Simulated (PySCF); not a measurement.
Ranking problems on computed properties.

Species are written as SMILES; each is one conformer at its optimised geometry, gas phase, non-relativistic unless stated. Electronic properties by PySCF.

The conformers computed, where there is a choice (atom-mapped SMILES and torsion angles):
- `[CH3:1][C@@H:2]([F:3])[SiH2:4][Si@@H:5]([SiH3:6])[PH2:7]`: C1–C2–Si4–Si5 -161°, C2–Si4–Si5–Si6 59°, H–P7–Si5–Si4 -173°, H–P7–Si5–Si4 -80°
- `[Cl:1]/[CH:2]=[CH:3]/[CH2:4][C:5]1=[CH:6][CH2:7]1`: C2–C3–C4–C5 118°, C3–C4–C5–C6 -2°
- `[CH3:1][CH2:2][O:3][C@@H:4]1[CH2:5][C@H:6]1[C@@H:7]([F:8])[O:9][CH3:10]`: C1–C2–O3–C4 -69°, C2–O3–C4–C5 166°, C5–C6–C7–F8 32°, C6–C7–O9–C10 173°
- `[CH3:1][CH2:2][S:3][C@@H:4]1[CH2:5][Si@H:6]1[CH:7]1[CH2:8][CH2:9]1`: C1–C2–S3–C4 -75°, C2–S3–C4–C5 -68°, C5–Si6–C7–C8 -127°
- `[CH3:1][CH2:2][C@@H:3]1[CH2:4][C@:5]12[CH2:6][C@@H:7]2[S:8][SiH3:9]`: C1–C2–C3–C4 160°, C6–C7–S8–Si9 -158°
- `[CH3:1][C:2]([CH3:3])([CH3:4])[NH:5][P:6]([CH3:7])([CH3:8])=[NH:9]`: C1–C2–N5–P6 48°, C2–N5–P6–C7 162°
- `[CH2:1]=[CH:2][SiH2:3][P:4]([SiH3:5])[SiH2:6][CH2:7][SiH3:8]`: C1–C2–Si3–P4 -117°, C2–Si3–P4–Si5 179°, Si3–P4–Si6–C7 -78°, P4–Si6–C7–Si8 -179°
- `[CH2:1]=[C:2]1[CH2:3][C:4]([CH2:5][Cl:6])=[C:7]1[F:8]`: C3–C4–C5–Cl6 -68°
- `[CH3:1][CH2:2][O:3][C@@H:4]1[CH2:5][C@@H:6]1[C@@H:7]([F:8])[O:9][CH3:10]`: C1–C2–O3–C4 -75°, C2–O3–C4–C5 175°, C5–C6–C7–F8 67°, C6–C7–O9–C10 175°

The conformers of `CO[SiH2]O[Si@H](N)[SiH2][SiH3]` aren't listed.

Question: Rank by HOMO energy, lowest first (PBE0/pcSseg-1 at GFN2-xTB geometries).
A. `O` (H2O)
B. `CCS[C@@H]1C[Si@H]1C1CC1` (C7H14SSi)
C. `CCO[C@@H]1C[C@H]1[C@@H](F)OC` (C7H13FO2)
D. `FC(F)(F)[SiH3]` (CH3F3Si)
E. `C[C@@H](F)[SiH2][Si@@H]([SiH3])P` (C2H12FPSi3)
F. `C1=C(C1)C/C=C/Cl` (C6H7Cl)
G. `CC[C@@H]1C[C@]12C[C@@H]2S[SiH3]` (C7H14SSi)

Answer: D (-9.56 eV), A (-8.61 eV), E (-7.32 eV), F (-7.09 eV), C (-6.90 eV), G (-6.70 eV), B (-6.06 eV).

By how much do the two ends of that ranking differ?

By 3.50 eV, between `CCS[C@@H]1C[Si@H]1C1CC1` and `FC(F)(F)[SiH3]`.

Question: Rank by smallest rotational constant, lowest first (GFN2-xTB).
A. `CCS[C@@H]1C[Si@H]1C1CC1` (C7H14SSi)
B. `CC[C@@H]1C[C@]12C[C@@H]2S[SiH3]` (C7H14SSi)
C. `C=C[SiH2]P([SiH3])[SiH2]C[SiH3]` (C3H15PSi4)
D. `C=C1CC(CCl)=C1F` (C6H6ClF)
E. `O` (H2O)
F. `Cl/C=C/CC1=CC1` (C6H7Cl)
G. `CC(C)(C)NP(C)(C)=N` (C6H17N2P)

Answer: C (0.361 GHz), A (0.443 GHz), B (0.673 GHz), F (0.729 GHz), D (0.806 GHz), G (0.917 GHz), E (283.666 GHz).

Question: Rank by dipole moment, highest first (PBE0/pcSseg-1 at GFN2-xTB geometries).
A. `C=C[SiH2]P([SiH3])[SiH2]C[SiH3]`
B. `CC[C@@H]1C[C@]12C[C@@H]2S[SiH3]`
C. `CC(C)(C)NP(C)(C)=N`
D. `FC(F)(F)[SiH3]`
E. `C1C=C1C/C=C/Cl`
F. `CCS[C@@H]1C[Si@H]1C1CC1`
G. `C[C@@H](F)[SiH2][Si@@H]([SiH3])P`
H. `C=C1CC(CCl)=C1F`

Answer: D (2.64 D), C (2.46 D), F (2.19 D), H (2.02 D), B (1.62 D), E (1.28 D), A (1.13 D), G (0.95 D).

By how much do the two ends of that ranking differ?

By 1.69 D, between `FC(F)(F)[SiH3]` and `C[C@@H](F)[SiH2][Si@@H]([SiH3])P`.

Question: Rank by HOMO–LUMO gap, highest first (PBE0/pcSseg-1 at GFN2-xTB geometries).
A. `CCO[C@@H]1C[C@@H]1[C@@H](F)OC`
B. `C[C@@H](F)[SiH2][Si@@H]([SiH3])P`
C. `CC(C)(C)NP(C)(C)=N`
D. `C=C1CC(CCl)=C1F`
E. `FC(F)(F)[SiH3]`
F. `CO[SiH2]O[Si@H](N)[SiH2][SiH3]`

Answer: E (9.49 eV), A (8.56 eV), F (7.20 eV), C (7.06 eV), B (6.55 eV), D (5.73 eV).

By how much do the two ends of that ranking differ?

By 3.76 eV, between `FC(F)(F)[SiH3]` and `C=C1CC(CCl)=C1F`.

Cost: 12 timed runs behind this (PBE0/pcSseg-1 NMR shielding; inputs of 3 to 26 atoms) needed 1 s to 3 min of wall time each (median 66 s), on one thread of various Arm Neoverse and Intel Xeon processors (where recorded). Some hosts were shared with other jobs.
